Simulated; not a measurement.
Write a Python script for the Python package of the program (0.2.0) that makes a ranking of conformers of C4H8O2, SMILES CCOCC=O. Settings (for the species named): B3LYP, cc-pVDZ basis, multiplicity 1.

`conformers_c4h8o2.py`:
```python
"""Conformer energies of C4H8O2."""

from dataclasses import dataclass

import dft as az
from rdkit import Chem
from rdkit.Chem import AllChem


@dataclass
class RunConfig:
    basis: str = "cc-pVDZ"
    xc: str = "b3lyp"


cfg = RunConfig()


def main() -> None:
    rd = Chem.AddHs(Chem.MolFromSmiles("CCOCC=O"))
    ids = list(AllChem.EmbedMultipleConfs(rd, numConfs=20, randomSeed=437, pruneRmsThresh=0.4))
    field = [energy for _, energy in AllChem.MMFFOptimizeMoleculeConfs(rd)]
    distinct = {round(e, 2): i for i, e in zip(ids, field)}
    chosen = sorted(distinct.items())[:5]
    found = []
    for force_field, index in chosen:
        molecule = az.Crystal.molecule()
        for atom, xyz in zip(rd.GetAtoms(), rd.GetConformer(index).GetPositions()):
            molecule = molecule.atom(atom.GetSymbol(), xyz.round(5).tolist())
        base = (
            molecule.calculation()
            .basis(gaussian=cfg.basis)
            .functional(cfg.xc)
        )
        found.append(base.run(threads=1).report["free_energy_ev"])
    print("conformer   MMFF (kcal/mol)   this level (kJ/mol)")
    for (force_field, index), e in zip(chosen, found):
        print(f"{index:9d} {force_field - chosen[0][0]:17.2f} {96.485332 * (e - min(found)):17.3f}")


if __name__ == "__main__":
    main()
```

```console
$ python conformers_c4h8o2.py
conformer   MMFF (kcal/mol)   this level (kJ/mol)
        8              0.00             4.203
        3              0.07             4.137
        1              0.85             0.000
        7              1.53             8.596
        9              1.59             9.040
```

Notes:
- These settings explore the input space; basis and method may be short of convergence.
- The conformers keep their force-field geometries.
- b3lyp holds the VWN-RPA fit, as in Gaussian; the form of ORCA and Turbomole is b3lyp5.
- It ran for 21 s on 1 thread of Arm Neoverse V2, on a shared host, peak memory 0.36 GiB.

(Lines on the test bed's own set-up are left out of the output.)
